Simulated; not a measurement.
The gradient vanishes at this geometry of PH3.

```xyz
4

P      0.0000     0.0000     0.0000
H      1.3880     0.0000     0.0000
H     -0.6940     1.2021     0.0000
H     -0.6940    -1.2021     0.0000
```
Charge 0, spin multiplicity 1.

Question: A frequency calculation with frozen-core full CI/6-31G*, restricted as run follows. What does it show?

Answer: First-order saddle, 1147i cm⁻¹. Harmonic wavenumbers (cm⁻¹): 1147i, 1020, 1020, 2619, 2701, 2701. The lowest imaginary mode moves mainly H2, H3, H4. Stepping along it and relaxing lowers the energy by 36.2 kcal/mol: the bonds are kept, in a shape that is pyramidal, angles summing to 282° (that point against this one: sorted bond angles differing by up to 26°), and the point group is then C3v (minimum). Full CI is exact only within this basis and frozen core, and gives the lowest state of the symmetry of its starting determinant.
